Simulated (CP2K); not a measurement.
# [C4H5]+ (SMILES C[c+]1cc1): GFN2-xTB

Aim: the vertical ionisation energy of [C4H5]+ at GFN2-xTB, from 2 runs. 

Program for the calculation: CP2K 2026.2.

3 further runs of the same task are left out: 1 that didn't finish, 2 set aside as unsound or not needed.

**1. Starting point**

The species is [C4H5]+ (9 atoms), meant as a singlet with charge +1. As SMILES, `C[c+]1cc1`. The coordinates come from a GFN2-xTB relaxation.

Bond lengths: C1–C2 1.424 Å, C2–C3 1.394 Å, C2–C4 1.394 Å, C3–C4 1.364 Å, C1–H5 1.098 Å, C1–H6 1.091 Å, C1–H7 1.091 Å, C3–H8 1.069 Å, C4–H9 1.069 Å. Some angles: C1–C2–C3 150.7°, C1–C2–C4 150.7°, C3–C2–C4 58.6°, C2–C3–C4 60.7°, C2–C4–C3 60.7°, C2–C1–H5 107.7°, C2–C1–H6 111.9°, C2–C1–H7 112.0°, C2–C3–H8 150.3°, C4–C3–H8 149.0°.

**2. The energy at GFN2-xTB**

Input file calc.inp:

```
&global
 project_name calc
 run_type ENERGY
 print_level MEDIUM
&end global

&force_eval
 method Quickstep
 &dft
  charge 1
  &qs
   method XTB
   eps_default 1.0E-10
   &xtb
    gfn_type TBLITE
    &tblite
     method GFN2
    &end tblite
    check_atomic_charges F
   &end xtb
  &end qs
  &poisson
   periodic NONE
   poisson_solver ANALYTIC
  &end poisson
  &scf
   scf_guess ATOMIC
   eps_scf 1.0E-07
   max_scf 150
   added_mos 2
   &diagonalization
    algorithm STANDARD
   &end diagonalization
   &mixing
    method DIRECT_P_MIXING
    alpha 0.4
   &end mixing
  &end scf
  &print
   &moments
    periodic F
    reference COM
    max_moment 1
   &end moments
   &mo ON
    energies T
    occupation_numbers T
    ndigits 6
    &each
     qs_scf 0
    &end each
    add_last NUMERIC
   &end mo
   &hirshfeld OFF
   &end hirshfeld
  &end print
 &end dft
 &subsys
  &cell
   abc 11 12.2 11.3
   periodic NONE
  &end cell
  &coord
   C      0.287760     1.056530    -0.748320
   C     -0.012710    -0.072660     0.066140
   C      0.288920    -1.353180     0.528330
   C     -0.826680    -0.720820     0.994510
   H     -0.218800     0.916560    -1.712850
   H     -0.108220     1.980620    -0.324400
   H      1.354140     1.132640    -0.964490
   H      0.925720    -2.212240     0.535820
   H     -1.690120    -0.727440     1.625270
  &end coord
  &topology
   &center_coordinates
   &end center_coordinates
  &end topology
 &end subsys
&end force_eval
```

On the command line:

```
$ OMP_NUM_THREADS=1 cp2k.psmp calc.inp > calc.out
```

Output:

```text
CP2K| version string:                                       CP2K version 2026.2
[...]
 GLOBAL| Method name                                                        CP2K
[...]
 GLOBAL| Run type                                                         ENERGY
[...]
                             - Atoms:                                          9
[...]
                             - Spherical basis functions:                     21
[...]
 Number of electrons:                                                         20
[...]
  *** SCF run converged in    14 steps ***
[...]
  Fermi energy:                                                -0.53959864619944
[...]
 TB_DIPOLE| Moment [Debye]         -0.08541379       0.13766818      -0.35195931
 TB_DIPOLE| Derivative [a.u.]       0.00000000       0.00000000       0.00000000
[...]
 ENERGY| Total FORCE_EVAL ( QS ) energy [hartree]            -10.544376026683439
[...]
```

It took 0.47 s on 1 thread of Arm Neoverse N1, shared host; peak memory 0.14 GiB.

**3. Doublet [C4H5]2+, same level**

Input file run.inp:

```
&GLOBAL
   PROJECT run
   RUN_TYPE ENERGY
   PRINT_LEVEL MEDIUM
&END
&FORCE_EVAL
   METHOD QS
   &DFT
      CHARGE 2
      MULTIPLICITY 2
      LSD T
      ! Quickstep
      &QS
         METHOD XTB
         EPS_DEFAULT 1.0E-10
         &XTB
            GFN_TYPE TBLITE
            &TBLITE
               METHOD GFN2
            &END
            CHECK_ATOMIC_CHARGES F
         &END
      &END
      &POISSON
         PERIODIC NONE
         POISSON_SOLVER ANALYTIC
      &END
      &SCF
         SCF_GUESS ATOMIC
         EPS_SCF 1.0E-07
         MAX_SCF 150
         ADDED_MOS 4
         &DIAGONALIZATION
            ALGORITHM STANDARD
         &END
         &MIXING
            METHOD DIRECT_P_MIXING
            ALPHA 0.4
         &END
         &SMEAR ON
            METHOD FERMI_DIRAC
            ELECTRONIC_TEMPERATURE [K] 300
         &END
      &END
      ! extra output
      &PRINT
         &MOMENTS
            PERIODIC F
            REFERENCE COM
            MAX_MOMENT 1
         &END
         &MO ON
            ENERGIES T
            OCCUPATION_NUMBERS T
            NDIGITS 6
            &EACH
               QS_SCF 0
            &END
            ADD_LAST NUMERIC
         &END
         &HIRSHFELD OFF
         &END
      &END
   &END
   ! structure
   &SUBSYS
      ! box in angstrom
      &CELL
         ABC 11 12.2 11.3
         PERIODIC NONE
      &END
      &COORD
         C      0.287760     1.056530    -0.748320
         C     -0.012710    -0.072660     0.066140
         C      0.288920    -1.353180     0.528330
         C     -0.826680    -0.720820     0.994510
         H     -0.218800     0.916560    -1.712850
         H     -0.108220     1.980620    -0.324400
         H      1.354140     1.132640    -0.964490
         H      0.925720    -2.212240     0.535820
         H     -1.690120    -0.727440     1.625270
      &END
      &TOPOLOGY
         &CENTER_COORDINATES
         &END
      &END
   &END
&END
```

On the command line:

```
$ OMP_NUM_THREADS=1 cp2k.psmp run.inp > run.out
```

Output:

```text
CP2K| version string:                                       CP2K version 2026.2
[...]
 GLOBAL| Method name                                                        CP2K
[...]
 GLOBAL| Run type                                                         ENERGY
[...]
                             - Atoms:                                          9
[...]
                             - Spherical basis functions:                     21
[...]
 Number of electrons:                                                         10
[...]
  *** SCF run converged in    17 steps ***
[...]
  Fermi energy:                                                -0.91098381976001
[...]
 TB_DIPOLE| Moment [Debye]          0.62488289       2.22885048      -1.53615855
 TB_DIPOLE| Derivative [a.u.]       0.00000000       0.00000000       0.00000000
[...]
 ENERGY| Total FORCE_EVAL ( QS ) energy [hartree]             -9.761769123214629
[...]
```

Run time: 0.51 s. Hardware: 1 thread of Arm Neoverse N1, shared host; peak memory 0.14 GiB.

**4. Results**

At GFN2-xTB:

```
                                            quantity         value
                       singlet [C4H5]+: total energy  -10.54438 Eh
                        singlet [C4H5]+: HOMO energy     -17.97 eV
                        singlet [C4H5]+: LUMO energy     -13.79 eV
                      singlet [C4H5]+: HOMO–LUMO gap       4.18 eV
                      doublet [C4H5]2+: total energy   -9.76177 Eh
doublet [C4H5]2+: HOMO energy (highest over α and β)     -24.94 eV
 doublet [C4H5]2+: LUMO energy (lowest over α and β)     -24.64 eV
vertical ionisation energy (to the doublet dication)     21.296 eV
```

What this shows: Removing an electron at fixed nuclei costs 21.30 eV (2055 kJ/mol). No empirical shift is applied, and without it xTB methods put this difference several eV too high.
